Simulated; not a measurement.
**CH4AlO: rigid scan of one bond length from a Python script**

How does the energy of CH4AlO change as one bond is stretched? A script is to give a rigid scan of one bond length; the system is CH4AlO. SMILES: C[O][AlH].

All numbers are computed with an electronic-structure code through its Python package. Level of theory: PBE/def2-SVP.

## (1) The structure

Bond lengths: C1–O2 1.366 Å, O2–Al3 1.831 Å, C1–H4 1.158 Å, C1–H5 1.074 Å, C1–H6 1.171 Å, Al3–H7 1.649 Å. Angles: C1–O2–Al3 107.8°, O2–C1–H4 113.2°, O2–C1–H5 116.0°, O2–C1–H6 108.4°, H4–C1–H5 107.9°, H4–C1–H6 104.9°, H5–C1–H6 105.6°, O2–Al3–H7 120.2°.

The script holds or builds the structure itself.

## (2) The code

The input, scan_ch4alo.py:

```python
# -*- coding: utf-8 -*-
"""Potential curve of CH4AlO along one bond."""

import dft as az
from ase import Atoms
import numpy as np

atoms = Atoms(["C", "O", "Al", "H", "H", "H", "H"], positions=[
    [-0.5585, 0.626, 0.0186],
    [-0.6655, -0.729, -0.1213],
    [0.9775, -1.3728, -0.6085],
    [-0.2619, 1.1647, -0.9624],
    [0.1, 0.9684, 0.7948],
    [-1.6146, 1.0543, 0.2893],
    [2.0842, -1.7796, 0.5438],
])
mol = az.Crystal.molecule_from_ase(atoms)

symbols = [site.symbol for site in mol.cartesian_sites]
start = np.array([site.position_ang for site in mol.cartesian_sites])
axis = (start[2] - start[1]) / np.linalg.norm(start[2] - start[1])
moving = [2, 6]
lengths, energies = [1.611, 1.684, 1.757, 1.831, 1.904, 1.977, 2.05, 2.16], []
for length in lengths:
    xyz = start.copy()
    xyz[moving] += (length - np.linalg.norm(start[2] - start[1])) * axis
    point = az.Crystal.molecule()
    for symbol, xyz in zip(symbols, xyz):
        point = point.atom(symbol, xyz.tolist())
    setup = (
        point.calculation()
        .basis(gaussian="def2-SVP")
        .functional("pbe")
        .spin("collinear", total=1)  # spin-polarised run
    )
    r = setup.run(threads=1, pin="off").report
    energies.append(r["free_energy_ev"])
    print(f"r = {length:6.3f} A  E = {energies[-1]:.5f} eV  <S^2> = {abs(r['mean_field']['state']['spin_squared']):.3f}")

# quartic fit about the minimum
fit = np.polynomial.Polynomial.fit(lengths, np.array(energies) - min(energies), 4).convert()
roots = [r.real for r in fit.deriv().roots() if abs(r.imag) < 1e-9 and fit.deriv(2)(r.real) > 0]
r_e = min(roots, key=lambda r: abs(r - lengths[int(np.argmin(energies))]))
print(f"minimum of the fit at {r_e:.4f} A, force constant {fit.deriv(2)(r_e):.2f} eV/A^2")
```

## (3) Running it

On the command line:

```bash
> python scan_ch4alo.py
```

The log of the run:

```text
r =  1.611 A  E = -9732.76104 eV  <S^2> = 0.752
r =  1.684 A  E = -9733.01504 eV  <S^2> = 0.752
r =  1.757 A  E = -9733.09752 eV  <S^2> = 0.752
r =  1.831 A  E = -9733.06075 eV  <S^2> = 0.752
r =  1.904 A  E = -9732.94481 eV  <S^2> = 0.752
r =  1.977 A  E = -9732.77803 eV  <S^2> = 0.752
r =  2.050 A  E = -9732.58099 eV  <S^2> = 0.752
r =  2.160 A  E = -9732.25913 eV  <S^2> = 0.753
minimum of the fit at 1.7677 A, force constant 21.19 eV/A^2
```

Run time: 17 s. Hardware: 1 thread of Arm Neoverse V2, shared host; peak memory 0.19 GiB.

Lines on the test bed's own set-up are left out of the output.

A comment line of the script is reworded here; the code is as run.

## (4) What each run gave

From the records of these 8 runs:

```
run  distance (Å)  energy from run 3 (eV)  <S²>  SCF cycles  CPU time (s)
  1          1.61                  0.3365  0.75          17             2
  2          1.68                  0.0825  0.75          17             2
  3          1.76                  0.0000  0.75          17             2
  4          1.83                  0.0368  0.75          17           2.2
  5          1.90                  0.1527  0.75          17           2.2
  6          1.98                  0.3195  0.75          17             2
  7          2.05                  0.5165  0.75          22           2.3
  8          2.16                  0.8384  0.75          23           2.3
```

## (5) Outcome

| quantity | value |
| --- | --- |
| bond length at the fit's minimum | 1.7677 Å |
| runs compared | 8 |
| range of energy | 0.838 eV |
| lowest point, distance (Å) | 1.76 |

**Reading.** The lowest point, at 1.76, lies inside the range. The ends stand 0.336 and 0.838 eV above it. What to keep in mind:
- The rest of the molecule is held rigid at a force-field or estimated start geometry, and the basis set is modest; single-reference methods fail as a bond breaks.
- The species is open-shell (spin multiplicity 2).
